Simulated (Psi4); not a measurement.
# CH2NSi (SMILES N#C[SiH2]): a chain of runs, part 2 of 2

Psi4 1.11.

## 3. Vibrational wavenumbers at U-r2SCAN/6-31G (density fitting) (run 2)

The input, input.dat:

```
memory 1600 MB

molecule {
  0 2
  N      1.023736    -1.235424     1.637879
  C      0.519595    -0.620640     0.761650
  Si    -0.178010     0.295494    -0.686600
  H     -1.546295    -0.208820    -1.021486
  H     -0.092835     1.774544    -0.473021
}

set reference uks
set t 600.0
set rotational_symmetry_number 1

energy_value, wavefunction = freq("r2scan/6-31G", return_wfn=True)
print_variables()
```

Run with:

```
$ psi4 input.dat output.dat -n 1
```

output.dat (excerpt; [...] marks lines left out):

```text
[...]
  Running in c1 symmetry.
[...]
  Nuclear repulsion =   74.254434675844763
[...]
  Multiplicity = 2
[...]
  Nalpha       = 15
  Nbeta        = 14
[...]
    Number of basis functions: 35
[...]
   @DF-UKS iter   1:  -383.19000884650160   -4.36377e-01   1.35623e-02 DIIS/ADIIS
[...]
   @DF-UKS iter  14:  -383.32906251317337   -1.64846e-12   7.24866e-09 DIIS
[...]
   @S^2 Observed:                7.569128355E-01
[...]
  @DF-UKS Final Energy:  -383.32906251317337
   => Energetics <=
    Nuclear Repulsion Energy =             74.2569784442348606
    One-Electron Energy =                -674.1232468294788305
    Two-Electron Energy =                 250.2937347449856702
    DFT Exchange-Correlation Energy =     -33.7565288729150410
    Empirical Dispersion Energy =           0.0000000000000000
    VV10 Nonlocal Energy =                  0.0000000000000000
    Total Energy =                       -383.3290625131733691
[...]
  -Total Gradient:
     Atom            X                  Y                   Z
    ------   -----------------  -----------------  -----------------
       1        0.000109735506    -0.000025044141    -0.000087365794
       2       -0.000189955241    -0.000060172146    -0.000123934827
       3       -0.000089845595     0.000226613782    -0.000632163654
       4        0.000435162008     0.000119106683    -0.000183055958
       5        0.000016485058    -0.000056465694    -0.000453842225
[...]
  ==> Harmonic Vibrational Analysis <==
[...]
  Freq [cm^-1]                 275.2066            303.1403            559.7069
[...]
  IR activ [km/mol]             1.9662              1.4782             29.2978
[...]
  Freq [cm^-1]                 605.8836            667.2356            878.6285
[...]
  IR activ [km/mol]            23.4165             33.9941             82.1856
[...]
  Freq [cm^-1]                2181.2935           2188.5756           2232.0584
[...]
  IR activ [km/mol]             1.0548             63.6173             108.1618
[...]
  Total E_0, Enthalpy at 0 [K]                                                         -383.30652825 [Eh]
[...]
  Total H, Enthalpy at  600.00 [K]                                                     -383.29307120 [Eh]
[...]
  Total G, Gibbs energy at  600.00 [K]                                                 -383.36743228 [Eh]
[...]
```

On the terminal:

```text
Warning: used thermodynamics relations inappropriate for low-frequency modes: ['275.2066' '303.1403' '559.7069' '605.8836']
```

It took 6 min on 1 thread of AMD EPYC 7R43 (Zen 3), shared host; peak memory 0.46 GiB.

## 4. A single-point energy at UCCSD(T)/cc-pVDZ (run 3)

The input, job.dat:

```
memory 1.6 GB

molecule {
  0 2
  N      1.93458066    -2.33461301     3.09514274
  C      0.98189225    -1.17283962     1.43930990
  Si    -0.33639015     0.55840273    -1.29748596
  H     -2.92207406    -0.39461261    -1.93032878
  H     -0.17543272     3.35340216    -0.89388014
  units au
}

set basis cc-pVDZ
set reference uhf
set scf_type pk
set freeze_core true

energy_value, wavefunction = energy('ccsd(t)', return_wfn=True)
print_variables()
```

Run with:

```
$ psi4 -n 1 job.dat job.out
```

job.out (excerpt; [...] marks lines left out):

```text
[...]
  Running in c1 symmetry.
[...]
  Nuclear repulsion =   74.254434639418051
[...]
  Multiplicity = 2
[...]
  Nalpha       = 15
  Nbeta        = 14
[...]
    Number of basis functions: 56
[...]
   @UHF iter   1:  -382.27101670866398   -1.06474e+00   6.07757e-03 ADIIS/DIIS
[...]
   @UHF iter  22:  -382.37422970450058   -3.52429e-12   6.69224e-09 DIIS
[...]
   @S^2 Observed:                9.154277784E-01
[...]
    Orbital Energies [Eh]
    ---------------------
    Alpha Occupied:
       1A    -68.842955     2A    -15.612377     3A    -11.268101
       4A     -6.191549     5A     -4.303766     6A     -4.295277
       7A     -4.293934     8A     -1.234524     9A     -0.812209
      10A     -0.633142    11A     -0.555898    12A     -0.535429
      13A     -0.511208    14A     -0.484824    15A     -0.365439
    Alpha Virtual:
      16A      0.107576    17A      0.118515    18A      0.156910
      19A      0.205208    20A      0.242561    21A      0.296272
      22A      0.378026    23A      0.383028    24A      0.415507
      25A      0.549988    26A      0.570569    27A      0.580245
[...]
  @UHF Final Energy:  -382.37422970450058
   => Energetics <=
    Nuclear Repulsion Energy =             74.2544346394180508
    One-Electron Energy =                -673.9634970866211461
    Two-Electron Energy =                 217.3348327427025310
    Total Energy =                       -382.3742297045005785
  UHF NO Occupations:
  HONO-2 :   13  A 1.9691454
  HONO-1 :   14  A 1.9502838
[...]
 Multipole Moments:
 ------------------------------------------------------------------------------------
     Multipole            Electronic (a.u.)      Nuclear  (a.u.)        Total (a.u.)
 ------------------------------------------------------------------------------------
 L = 1.  Multiply by 2.5417464519 to convert [e a0] to [Debye]
 Dipole X            :          1.4746101           -2.0149031           -0.5402929
 Dipole Y            :         -1.2944313            1.9818656            0.6874343
 Dipole Z            :          0.7672548           -1.8049880           -1.0377332
 Magnitude           :                                                    1.3569718
[...]
      * MP2 total energy                      = -382.722333783669967
[...]
      * CCSD total energy                     = -382.759348613680572
[...]
      * CCSD(T) total energy                     = -382.774988244990197
[...]
```

It took 22 s on 1 thread of AMD EPYC 7R43 (Zen 3), shared host; peak memory 0.3 GiB.

## 5. Results

This closing draws on all 2 parts.

| quantity | value |
| --- | --- |
| run 1, U-r2SCAN/6-31G: total energy at the end | -383.32906 Eh |
| run 1, U-r2SCAN/6-31G: dipole moment | 3.46 D |
| run 1, U-r2SCAN/6-31G: HOMO energy (highest over α and β) | -6.37 eV |
| run 1, U-r2SCAN/6-31G: LUMO energy (lowest over α and β) | -3.98 eV |
| run 1, U-r2SCAN/6-31G: ⟨S²⟩ | 0.757 |
| run 2, U-r2SCAN/6-31G: lowest harmonic wavenumber | 275 cm⁻¹ |
| run 2, U-r2SCAN/6-31G: highest harmonic wavenumber | 2232 cm⁻¹ |
| run 2, U-r2SCAN/6-31G: zero-point energy | 59.2 kJ/mol |
| run 2, U-r2SCAN/6-31G: ideal-gas entropy at 600 K (symmetry number 1 as used) | 77.8 cal/(mol K) |
| run 3, UCCSD(T)/cc-pVDZ: total energy | -382.77499 Eh |
| run 3, UCCSD(T)/cc-pVDZ: HOMO energy (Hartree–Fock orbitals) (highest over α and β) | -9.94 eV |
| run 3, UCCSD(T)/cc-pVDZ: LUMO energy (Hartree–Fock orbitals) (lowest over α and β) | 0.50 eV |
| run 3, UCCSD(T)/cc-pVDZ: correlation energy (7 core orbitals frozen) | -400.8 mEh |
| run 3, UCCSD(T)/cc-pVDZ: (T) correction | -15.64 mEh |
| run 3, UCCSD(T)/cc-pVDZ: ⟨S²⟩ of the reference determinant | 0.915 |
| run 3, UCCSD(T)/cc-pVDZ: T1 diagnostic | 0.057 |

**Reading.** The optimisation (run 1, U-r2SCAN/6-31G) took 13 steps and changed the energy by -0.257 eV. All 9 modes (run 2, U-r2SCAN/6-31G) are real, so the shape is a minimum at this level. ⟨S²⟩ (run 3, UCCSD(T)/cc-pVDZ) is 0.92 where a pure doublet has 0.75: the reference is spin-contaminated. The T1 diagnostic (run 3, UCCSD(T)/cc-pVDZ) of 0.057 is above the customary mark for such species, so a single reference may not serve. The triples (run 3, UCCSD(T)/cc-pVDZ) make up 3.9 % of the correlation energy.
